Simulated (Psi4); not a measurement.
# P2 (diphosphorus): TPSS/def2-TZVPPD

What is the vertical electron affinity of P2 (diphosphorus) at TPSS/def2-TZVPPD? 

Program for the calculation: Psi4 1.11.

1 further run of the same task is left out (it didn't finish).

### 1 Starting point

P2: 2 atoms, total charge 0, spin state singlet. As SMILES, `P#P`. The bond length is the measured one.

Bond lengths: P1–P2 1.893 Å.

### 2 A single-point energy at TPSS/def2-TZVPPD

Input file input.json:

```json
{
  "schema_name": "qcschema_input",
  "schema_version": 1,
  "molecule": {
    "schema_name": "qcschema_molecule",
    "schema_version": 2,
    "symbols": ["P", "P"],
    "geometry": [0.0, 0.0, 0.0, 0.0, 0.0, 3.57800744],
    "molecular_charge": 0,
    "molecular_multiplicity": 1,
    "fix_symmetry": "c1",
    "fix_com": true,
    "fix_orientation": true
  },
  "driver": "energy",
  "model": {
    "method": "tpss",
    "basis": "def2-TZVPPD"
  },
  "keywords": {
    "reference": "rks",
    "puream": true,
    "e_convergence": 1e-09,
    "d_convergence": 1e-08,
    "scf_type": "pk",
    "dft_radial_points": 99,
    "dft_spherical_points": 590
  }
}
```

Run with:

```bash
$ psi4 --qcschema input.json -n 1 --memory 1600MB
```

stdout:

```text
[...]
  Running in c1 symmetry.
[...]
  Nuclear repulsion =   62.884162141373302
[...]
  Multiplicity = 1
[...]
  Nalpha       = 15
  Nbeta        = 15
[...]
    Number of basis functions: 96
[...]
   @RKS iter   1:  -682.63607671842828   -1.93214e-01   6.14967e-03 DIIS/ADIIS
[...]
   @RKS iter   9:  -682.75514227569806   -1.93268e-12   1.45441e-09 DIIS
[...]
    Orbital Energies [Eh]
    ---------------------
    Doubly Occupied:
       1A    -76.609338     2A    -76.609307     3A     -6.384885
       4A     -6.384495     5A     -4.562858     6A     -4.562858
       7A     -4.562672     8A     -4.562672     9A     -4.559024
      10A     -4.556848    11A     -0.629783    12A     -0.429524
      13A     -0.267579    14A     -0.263792    15A     -0.263792
[...]
  @RKS Final Energy:  -682.75514227569806
   => Energetics <=
    Nuclear Repulsion Energy =             62.8841621413733023
    One-Electron Energy =               -1069.2205301207563934
    Two-Electron Energy =                 370.0551989824404018
    DFT Exchange-Correlation Energy =     -46.4739732787553308
    Empirical Dispersion Energy =           0.0000000000000000
    VV10 Nonlocal Energy =                  0.0000000000000000
    Total Energy =                       -682.7551422756980628
[...]
 Multipole Moments:
 ------------------------------------------------------------------------------------
     Multipole            Electronic (a.u.)      Nuclear  (a.u.)        Total (a.u.)
 ------------------------------------------------------------------------------------
 L = 1.  Multiply by 2.5417464519 to convert [e a0] to [Debye]
 Dipole X            :         -0.0000000            0.0000000           -0.0000000
 Dipole Y            :         -0.0000000            0.0000000           -0.0000000
 Dipole Z            :        -53.6701117           53.6701116           -0.0000001
 Magnitude           :                                                    0.0000001
[...]
```

The result, in JSON:

```text
{
 "driver": "energy",
 "model": {
  "method": "tpss",
  "basis": "def2-TZVPPD"
 },
 "success": true,
 "return_result": -682.7551422756981,
 "properties": {
  "calcinfo_nbasis": 96,
  "calcinfo_nmo": 96,
  "calcinfo_nalpha": 15,
  "calcinfo_nbeta": 15,
  "calcinfo_natom": 2,
  "nuclear_repulsion_energy": 62.8841621413733,
  "return_energy": -682.7551422756981,
  "scf_one_electron_energy": -1069.2205301207564,
  "scf_two_electron_energy": 370.0551989824404,
  "scf_xc_energy": -46.47397327875533,
  "scf_dipole_moment": [-5.648510318439235e-14, -7.161280345020334e-14, -5.1409109858013835e-08],
  "scf_total_energy": -682.7551422756981,
  "scf_iterations": 9
 }
}
```

It took 27 s on 1 thread of AMD EPYC 7R43 (Zen 3), shared host; peak memory 0.69 GiB.

### 3 The doublet anion: energy and forces at UTPSS/def2-TZVPPD

Input file calc.dat:

```
memory 1600 mb

molecule {
  -1 2
  P      0.00000000     0.00000000     0.00000000
  P      0.00000000     0.00000000     3.57800744
  units au
  symmetry c1
}

set {
  reference            uks
  puream               true
  e_convergence        1e-09
  d_convergence        1e-08
  scf_type             pk
  dft_radial_points    99
  dft_spherical_points 590
  maxiter              100
}

result, w = gradient('tpss/def2-TZVPPD', return_wfn=True)
print_variables()
```

Run with:

```bash
$ psi4 -n 1 calc.dat calc.out
```

calc.out:

```text
[...]
  Running in c1 symmetry.
[...]
  Nuclear repulsion =   62.884162141373302
[...]
  Multiplicity = 2
[...]
  Nalpha       = 16
  Nbeta        = 15
[...]
    Number of basis functions: 96
[...]
   @UKS iter   1:  -682.52882208391611   -8.59604e-02   7.54135e-03 DIIS/ADIIS
[...]
   @UKS iter  10:  -682.77229089224443   -7.04858e-12   5.79554e-09 DIIS
[...]
   @S^2 Observed:                7.554675868E-01
[...]
    Orbital Energies [Eh]
    ---------------------
    Alpha Occupied:
       1A    -76.352415     2A    -76.352385     3A     -6.129514
       4A     -6.129121     5A     -4.308715     6A     -4.308528
       7A     -4.305516     8A     -4.305330     9A     -4.305060
      10A     -4.302859    11A     -0.391514    12A     -0.197823
      13A     -0.038467    14A     -0.038301    15A     -0.037098
      16A      0.086188
    Alpha Virtual:
      17A      0.097129    18A      0.170419    19A      0.192882
      20A      0.255159    21A      0.256325    22A      0.257008
      23A      0.282336    24A      0.287086    25A      0.292224
[...]
  @UKS Final Energy:  -682.77229089224443
   => Energetics <=
    Nuclear Repulsion Energy =             62.8841621413733023
    One-Electron Energy =               -1076.6731095737231954
    Two-Electron Energy =                 377.7380984615766124
    DFT Exchange-Correlation Energy =     -46.7214419214710617
    Empirical Dispersion Energy =           0.0000000000000000
    VV10 Nonlocal Energy =                  0.0000000000000000
    Total Energy =                       -682.7722908922444276
[...]
 Multipole Moments:
 ------------------------------------------------------------------------------------
     Multipole            Electronic (a.u.)      Nuclear  (a.u.)        Total (a.u.)
 ------------------------------------------------------------------------------------
 L = 1.  Multiply by 2.5417464519 to convert [e a0] to [Debye]
 Dipole X            :          0.0000000            0.0000000            0.0000000
 Dipole Y            :          0.0000000            0.0000000            0.0000000
 Dipole Z            :          0.0000000            0.0000000            0.0000000
 Magnitude           :                                                    0.0000000
[...]
  -Total Gradient:
     Atom            X                  Y                   Z
    ------   -----------------  -----------------  -----------------
       1       -0.000000000002     0.000000000002     0.055062059240
       2        0.000000000002    -0.000000000002    -0.055062059241
[...]
```

Wall time 55 s (1 thread of AMD EPYC 7R43 (Zen 3), shared host); peak memory 0.7 GiB.

### 4 What came out

Level: TPSS/def2-TZVPPD.

| quantity | value |
| --- | --- |
| singlet P2: total energy | -682.75514 Eh |
| singlet P2: dipole moment | 0.00 D |
| singlet P2: HOMO energy | -7.18 eV |
| singlet P2: LUMO energy | -3.35 eV |
| singlet P2: HOMO–LUMO gap | 3.83 eV |
| doublet anion: total energy | -682.77229 Eh |
| doublet anion: HOMO energy (highest over α and β) | 2.35 eV |
| doublet anion: LUMO energy (lowest over α and β) | 2.64 eV |
| doublet anion: ⟨S²⟩ | 0.755 |
| doublet anion: largest force on an atom | 2.831 eV/Å |
| vertical electron affinity (to the doublet anion) | 0.467 eV |

In words: At fixed nuclei the extra electron is bound by 0.47 eV (10.8 kcal/mol). The HOMO (doublet anion) lies at positive energy, 2.35 eV, as semi-local functionals often give for anions; only total energies tell whether the electron is bound.
